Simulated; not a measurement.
# CHP (methylidynephosphane): wB97M-V/STO-3G

Aim: the energy change on altering one bond length of CHP (methylidynephosphane) at wB97M-V/STO-3G, from 2 runs. 

Program for the calculation: unnamed code.

62 further runs of the same task are left out: 16 that didn't finish, 46 set aside as unsound or not needed.

## (1) The molecule

The species is CHP (3 atoms), meant as a singlet with charge 0. SMILES: `C#P`. Geometry: relaxed at GFN2-xTB.

Bond lengths: C1–P2 1.547 Å, C1–H3 1.056 Å. Angles: P2–C1–H3 179.7°.

## (2) The energy at wB97M-V/STO-3G

in.yaml reads:

```yaml
crystal:
  periodic: [false, false, false]
  atoms:
    - {symbol: C, position_ang: [-0.137100, 0.059840, -0.066440]}
    - {symbol: P, position_ang: [1.149220, -0.512680, 0.574210]}
    - {symbol: H, position_ang: [-1.012120, 0.452840, -0.507770]}
basis:
  gaussian:
    orbitals: STO-3G
magnetization:
  spin_polarized: false
  initial_magnetization: 0
hamiltonian:
  xc: {name: wB97M-V}
accuracy: high
```

Command:

```console
$ dft run in.yaml --threads 1 --pin off --max-ram 2610MiB --events-out events.jsonl --progress --plain --runs-dir runs
```

Log:

```text
Warning: RAYON_NUM_THREADS=1 ignored (pool sized by the plan → 1); use --threads N
Functional definition: wB97M-V
  name "wB97M-V"
  parameter omega = 0.3/bohr
  parameter cx = 0.15
  parameter cx01 = 1.007
  parameter cx10 = 0.259
  parameter css00 = 0.443
  parameter css04 = -1.437
  parameter css10 = -4.535
  parameter css20 = -3.390
  parameter css43 = 4.278
  parameter cos00 = 1.000
  parameter cos10 = 1.358
  parameter cos20 = 2.924
  parameter cos21 = -8.812
  parameter cos60 = -1.390
  parameter cos61 = 9.142
  parameter b = 6.0
  parameter c = 0.01
  gx(w, u) = 1 - cx + cx01*u + cx10*w
  gss(w, u) = css00 + css04*u^4 + css10*w + css20*w^2 + css43*w^4*u^3
  gos(w, u) = cos00 + cos10*w + (cos20 + cos21*u)*w^2 + (cos60 + cos61*u)*w^6
  exchange = spin_sum(e_x_unif_sr(omega)*gx(b97_w, b97_u_x)) + cx*exact_x_sr(omega) + exact_x_lr(omega)
  correlation = spin_sum(e_c_pw_mod_same_spin*gss(b97_w, b97_u_same))
      + integral(e_c_pw_mod_opposite_spin*gos(b97_w_opposite, b97_u_opposite)) + vv10(b, c)
243 factors; integrals over basis functions are off by at most 4.1e-9 eV
104 factors; integrals over basis functions are off by at most 9.7e-10 eV
mean field evaluation 1: about -10222.1960 eV, gradient 7.9e0 eV
mean field evaluation 2: about -10221.9660 eV, gradient 1.2e1 eV
mean field evaluation 4: about -10222.3817 eV, gradient 6.0e-2 eV
mean field evaluation 8: about -10222.3373 eV, gradient 3.2e-4 eV
mean field evaluation 16: about -10222.3373 eV, gradient 1.6e-8 eV
mean field -10222.33732093 eV, -375.6639675952 hartree, gradient 1.6e-8 eV, S^2 0.000000; 0 other end points of the search recorded, 0 dependent functions left out
reference -10222.33732279 eV, -375.6639676633 hartree; 11, 11 occupied and 4, 4 virtual orbitals, 243 factors
Total energy: -10222.33732279 eV, -375.6639676633 hartree
```

It took 8.1 s on 1 thread of Arm Neoverse V1, shared host; peak memory 0.2 GiB.

## (3) The distorted shape, same level

run.yaml reads:

```yaml
crystal:
  periodic: [false, false, false]
  atoms:
    - {symbol: C, position_ang: [-0.458682, 0.202971, -0.226604]}
    - {symbol: P, position_ang: [1.149220, -0.512680, 0.574210]}
    - {symbol: H, position_ang: [-1.333702, 0.595971, -0.667934]}
basis:
  gaussian: {orbitals: STO-3G}
hamiltonian: {xc: {name: wB97M-V}}
accuracy: high
```

Command:

```console
$ dft run run.yaml --threads 1 --pin off --max-ram 2610MiB --events-out events.jsonl --progress --plain --runs-dir runs
```

Log (excerpt; [...] marks lines left out):

```text
Warning: RAYON_NUM_THREADS=1 ignored (pool sized by the plan → 1); use --threads N
[... 2 set-up lines as earlier in the session ...]
[...]
  gx(w, u) = 1 - cx + cx01*u + cx10*w
  gss(w, u) = css00 + css04*u^4 + css10*w + css20*w^2 + css43*w^4*u^3
  gos(w, u) = cos00 + cos10*w + (cos20 + cos21*u)*w^2 + (cos60 + cos61*u)*w^6
[...]
      + integral(e_c_pw_mod_opposite_spin*gos(b97_w_opposite, b97_u_opposite)) + vv10(b, c)
242 factors; integrals over basis functions are off by at most 1.3e-8 eV
108 factors; integrals over basis functions are off by at most 1.1e-9 eV
[...]
mean field -10218.33131029 eV, -375.5167494194 hartree, gradient 2.3e-8 eV, S^2 0.000000; 0 other end points of the search recorded, 0 dependent functions left out
reference -10218.33131222 eV, -375.5167494902 hartree; 11, 11 occupied and 4, 4 virtual orbitals, 242 factors
Total energy: -10218.33131222 eV, -375.5167494902 hartree
```

It took 9 s on 1 thread of Arm Neoverse V1, shared host; peak memory 0.2 GiB.

## (4) Results

At wB97M-V/STO-3G:

| quantity | value |
| --- | --- |
| first shape: total energy | -375.66397 Eh |
| distorted shape: total energy | -375.51675 Eh |
| energy change with the C1–P2 bond stretched from 1.547 to 1.934 Å | 4.006 eV |

**Reading.** With the C1–P2 bond stretched from 1.547 to 1.934 Å the energy rises by 4.01 eV (387 kJ/mol). The first shape isn't relaxed at this level, so the change isn't measured from a minimum. The minimal basis adds a large error of its own.
